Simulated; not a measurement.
## Nudged elastic band run: C2H5NO

The input (input.yaml):

```yaml
crystal:
  periodic: [false, false, false]
  atoms:
    - { symbol: C, position_ang: [-1.525506, -0.13447, 0.092421] }
    - { symbol: "N", position_ang: [-0.371996, -0.60738, -0.167025] }
    - { symbol: C, position_ang: [0.771369, 0.286015, -0.166196] }
    - { symbol: O, position_ang: [1.847372, -0.281503, 0.529976] }
    - { symbol: H, position_ang: [-2.408085, -0.80519, 0.081721] }
    - { symbol: H, position_ang: [-1.715688, 0.941228, 0.336198] }
    - { symbol: H, position_ang: [0.561409, 1.273592, 0.313967] }
    - { symbol: H, position_ang: [1.012166, 0.482745, -1.244802] }
    - { symbol: H, position_ang: [1.917359, -1.201337, 0.206742] }
basis:
  gaussian: { orbitals: def2-SVP }
hamiltonian:
  xc: pbe
  dispersion: d4
neb:
  order_check: false
  images: 5
  f_tol: 0.05
  max_iterations: 60
  initial_path: idpp
  final_atoms:
    - { symbol: C, position_ang: [-1.49475251, -0.15405564, 0.08498968] }
    - { symbol: "N", position_ang: [-0.40255021, -0.60646576, -0.3906187] }
    - { symbol: C, position_ang: [0.77425527, 0.24275482, -0.30747649] }
    - { symbol: O, position_ang: [1.92074569, -0.47793831, 0.04816315] }
    - { symbol: H, position_ang: [-2.41463462, -0.77005392, 0.02715967] }
    - { symbol: H, position_ang: [-1.5917674, 0.85205251, 0.56937813] }
    - { symbol: H, position_ang: [0.59507103, 1.12581934, 0.371864] }
    - { symbol: H, position_ang: [0.96596813, 0.64421701, -1.32725339] }
    - { symbol: H, position_ang: [1.73606463, -0.90263005, 0.90679593] }
```

Command:

```bash
$ dft run input.yaml --threads 1 --pin off --max-ram 2048MiB --backend cpu --events-out ev --progress --plain --runs-dir out
```

Output, in part (warnings, iteration lines, the closing report on the highest movable image, with atoms numbered from 0):

```
NEB end point (image 0): max|allowed force component| = 1.236e-2 eV/Å (the criterion of neb.relax_end_points is 1.000e-2)
NEB end point (image 6): max|allowed force component| = 1.621e-2 eV/Å (the criterion of neb.relax_end_points is 1.000e-2)
NEB iter   1: max|band force component| = 5.103e-1 eV/Å  barrier→ = 0.1356 eV  barrier← = 0.0905 eV  Δτ_max = 0.0763 Å  (189 SCF iters)
NEB iter   2: max|band force component| = 3.030e-1 eV/Å  barrier→ = 0.0800 eV  barrier← = 0.0349 eV  CI = image 3  Δτ_max = 0.1789 Å  (155 SCF iters)
NEB iter   3: max|band force component| = 9.053e-1 eV/Å  barrier→ = 0.1224 eV  barrier← = 0.0773 eV  CI = image 3  Δτ_max = 0.0880 Å  (148 SCF iters)
NEB iter   4: max|band force component| = 3.826e-1 eV/Å  barrier→ = 0.0667 eV  barrier← = 0.0216 eV  CI = image 3  Δτ_max = 0.0561 Å  (153 SCF iters)
NEB iter   5: max|band force component| = 7.860e-2 eV/Å  barrier→ = 0.0629 eV  barrier← = 0.0178 eV  CI = image 3  Δτ_max = 0.0113 Å  (157 SCF iters)
NEB iter   6: max|band force component| = 5.940e-2 eV/Å  barrier→ = 0.0630 eV  barrier← = 0.0179 eV  CI = image 3  Δτ_max = 0.0170 Å  (162 SCF iters)
NEB iter   7: max|band force component| = 3.001e-2 eV/Å  barrier→ = 0.0630 eV  barrier← = 0.0179 eV  CI = image 3  Δτ_max = 0.0000 Å  (301 SCF iters)
Total energy: -5680.40969237 eV, -208.7512058747 hartree
Atom 0 at    -1.480806    -0.191576     0.045971 Å, force    -0.006460     0.001713    -0.013118 eV/Å
Atom 1 at    -0.314076    -0.607098    -0.254931 Å, force     0.002430    -0.003965     0.024369 eV/Å
Atom 2 at     0.794188     0.323991    -0.218334 Å, force     0.002389     0.008848    -0.004163 eV/Å
Atom 3 at     1.956167    -0.306865     0.258395 Å, force     0.002958     0.002427     0.010752 eV/Å
Atom 4 at    -2.333712    -0.898436     0.017180 Å, force    -0.001515    -0.001032     0.000007 eV/Å
Atom 5 at    -1.709902     0.863065     0.340976 Å, force     0.000609     0.001692    -0.003564 eV/Å
Atom 6 at     0.551378     1.239687     0.389792 Å, force     0.003923    -0.003429    -0.000342 eV/Å
Atom 7 at     0.976434     0.667607    -1.265751 Å, force    -0.008194     0.001900    -0.002367 eV/Å
Atom 8 at     1.648729    -1.136675     0.669704 Å, force     0.003860    -0.008153    -0.011575 eV/Å
Dipole moment:    -0.414825     0.104631     0.102285 e Å
```

It converged. A vibrational analysis at the climbing image gives one clearly imaginary mode, 284i cm⁻¹: a first-order saddle point.

Final band (atoms are numbered from 1 in the order of the input):

```csv
image,path coordinate (Å),energy (eV),dihedral N2–C3–O4–H9 (°)
0,0.00,0.000,46
1,0.24,0.011,30
2,0.49,0.043,8
3,0.73,0.063,-15
4,0.92,0.059,-32
5,1.11,0.049,-47
6,1.30,0.045,-58
```

The run took 66 s on 1 thread of Arm Neoverse V2, with other jobs on the host, peak memory 0.26 GiB.
